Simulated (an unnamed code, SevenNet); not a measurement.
## C axis length of 1T (CdI2-type) ZrTe₂ at several levels of theory

No measured value is used here.

```tsv
level (code)	value (Å)
SevenNet-l3i5	6.900
LDA (unnamed code)	?
PBE (unnamed code)	?
PBEsol (unnamed code)	6.593
r²SCAN (unnamed code)	6.956
HSE06 (unnamed code)	7.064
PBE0 (unnamed code)	7.026
```

Question: Fill in the missing entries.

Answer: 
- LDA (unnamed code), value (Å): 6.494
- PBE (unnamed code), value (Å): 7.050

SevenNet-l3i5, LDA, PBE, PBEsol, r²SCAN, HSE06, PBE0: the relaxation could not lower the start's symmetry, so the cell can be a saddle point above a distorted one. LDA: LDA has no dispersion term either, though it tends to give short spacings of layers, chains or molecules. PBE, PBEsol, r²SCAN, HSE06, PBE0: the cell comes from a level without a dispersion term, which matters for the spacing of layers, chains or molecules. Cutoffs and k meshes differ between the levels. The unnamed code's density-functional and Hartree–Fock values are scalar-relativistic unless marked +SOC, with PAW data made under PBE.

Machine-learned potentials (SevenNet-l3i5) are trained on DFT data: a solid inside that data is no test of them.
